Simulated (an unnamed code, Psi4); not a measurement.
System: CH6NSi, charge 0, multiplicity 2. SMILES: C[N][SiH3]
Geometry: optimised at B3LYP-D3(BJ)/def2-TZVP (unnamed code).

Wanted: enthalpy of formation at 298 K, in kcal/mol. Conventions: non-relativistic; no dispersion term unless named; valence correlation only; spin-orbit terms left out; open shells spin-unrestricted; 6-31G* and kin with 6d, 5d where marked. CBS(X,Y): correlation extrapolated as X^-3; Hartree-Fock from the larger set. Ab initio and DFT rows: single points at B3LYP-D3(BJ) geometries (unnamed code), with unscaled harmonic terms from B3LYP/6-31G* (unnamed code) at its own minima, enthalpies of formation by atomisation with measured atoms.

| species | coefficient | E at wB97X-D/6-31G* (Psi4), Eh | E at wB97X-V/def2-TZVPD (unnamed code), Eh | H(298 K) - E, kcal/mol |
|---|---|---|---|---|
| C[N][SiH3] | +1 | -385.84000 | -385.86622 | 45.09 |
| C atom | -1 | -37.83024 | -37.84665 | - |
| H atom | -6 | -0.50061 | -0.50049 | - |
| N atom | -1 | -54.56801 | -54.58636 | - |
| Si atom | -1 | -289.34133 | -289.31750 | - |

The atoms take no thermal term, since their enthalpies of formation at 0 K are used: the result is the sum of coefficient times E, plus the molecule's thermal term, plus number times (enthalpy of formation minus H(298) - H(0)) over the atoms. Measured values of the atoms (G2/97 table in ASE), kcal/mol:

```json
[
 {"atom": "C", "number": "1", "enthalpy of formation of the gas at 0 K": "169.98", "H(298) - H(0) of the element's standard state": "0.25"},
 {"atom": "H", "number": "6", "enthalpy of formation of the gas at 0 K": "51.63", "H(298) - H(0) of the element's standard state": "1.01"},
 {"atom": "N", "number": "1", "enthalpy of formation of the gas at 0 K": "112.53", "H(298) - H(0) of the element's standard state": "1.04"},
 {"atom": "Si", "number": "1", "enthalpy of formation of the gas at 0 K": "106.60", "H(298) - H(0) of the element's standard state": "0.76"}
]
```

Coupled cluster (unnamed code) is a level with limits of its own, used here on species with T1 under 0.025 (0.045 for open shells) and stable references: CCSD(T)/CBS(aug-cc-pV(T+d)Z,aug-cc-pV(Q+d)Z). Value to compare with, CCSD(T)/CBS(aug-cc-pV(T+d)Z,aug-cc-pV(Q+d)Z) (unnamed code): 44.4 kcal/mol. 1 Eh = 627.5095 kcal/mol.

Q: Compute it at each level from the table, and compare with CCSD(T)/CBS(aug-cc-pV(T+d)Z,aug-cc-pV(Q+d)Z) (unnamed code).

A: 
- wB97X-D/6-31G*: the sum of coefficient times E is -1.09676 Eh, or -688.23 kcal/mol; the thermal terms add 45.09; the atoms' measured terms add 690.78. Result: 47.6 kcal/mol. Its difference against CCSD(T)/CBS(aug-cc-pV(T+d)Z,aug-cc-pV(Q+d)Z) (unnamed code) is 3.2 kcal/mol.
- wB97X-V/def2-TZVPD: the sum of coefficient times E is -1.11277 Eh, or -698.27 kcal/mol; the thermal terms add 45.09; the atoms' measured terms add 690.78. Result: 37.6 kcal/mol. Its difference against CCSD(T)/CBS(aug-cc-pV(T+d)Z,aug-cc-pV(Q+d)Z) (unnamed code) is -6.8 kcal/mol.
